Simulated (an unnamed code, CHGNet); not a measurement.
**How well does each level of theory give the cohesive energy of rhombohedral A7 Sb?**

Reference value: 2.75 eV/atom (measured, 0 K, copied from a table, unchecked, 0 K, 1 atm; zero-point vibration energy not added; as tabulated in Kittel's textbook).

| level (code) | value (eV/atom) | cell (Å³/atom) | difference (eV/atom) |
|---|---|---|---|
| CHGNet-r²SCAN | 3.23 | 32.97 | +0.48 |
| LDA (unnamed code) | 3.65 | 29.13 | +0.90 |
| PBE (unnamed code) | 2.69 | 31.85 | -0.06 |
| PBEsol (unnamed code) | 3.10 | 29.79 | +0.35 |
| r²SCAN (unnamed code) | 2.55 | 31.57 | -0.20 |
| HSE06 (unnamed code) | 2.50 | 31.15 | -0.25 |
| r²SCAN0 (unnamed code) | 2.37 | 31.68 | -0.38 |
| r²SCANh (unnamed code) | 2.47 | 31.67 | -0.28 |
| Hartree–Fock (unnamed code) | 0.63 | 60.66 | -2.12 |

Leaving aside CHGNet-r²SCAN (doubt noted below): Once the reference is moved by up to 0.20 eV/atom (a margin picked here for doubts on the reference and the settings, and for temperature and zero-point motion) and values within 0.03 eV/atom count as equal, the nearest can be PBE (-0.06 eV/atom), r²SCAN (-0.20 eV/atom) or PBEsol (+0.35 eV/atom). Farthest off among them: Hartree–Fock (-2.12 eV/atom).

Free atoms are spin-polarised, in the lowest state found; at levels without +SOC their spin–orbit coupling is left out. The reference isn't brought to a static lattice, while the calculations are for one, so the differences are not the levels' errors alone.  Density-functional levels without +SOC have no spin–orbit coupling, which shifts binding energies of heavy elements. CHGNet-r²SCAN: free atoms can lie outside what these potentials were trained on. LDA: LDA has no dispersion term either, though it tends to give short spacings of layers, chains or molecules. PBE: for a layered or molecular solid the relaxed cell lies over 5 % above the published volume, where the minimum can be shallow. Hartree–Fock: the layers drift far apart (c axis 23.9 Å, against 11.5 Å in PBE) and a gap opens, so its value is that of almost separate layers, not of the compact semimetal. PBE, PBEsol, r²SCAN, HSE06, r²SCAN0, r²SCANh, Hartree–Fock: the cell comes from a level without a dispersion term, which matters for the spacing of layers, chains or molecules. Each level is taken at its own relaxed cell. Cutoffs and k meshes differ between the levels. The unnamed code's density-functional and Hartree–Fock values are scalar-relativistic unless marked +SOC, with PAW data made under PBE.

Machine-learned potentials (CHGNet-r²SCAN) are trained on DFT data: a solid inside that data is no test of them.

Differences are worked out from the printed values.

The unnamed code is a quantum-chemistry and plane-wave program.
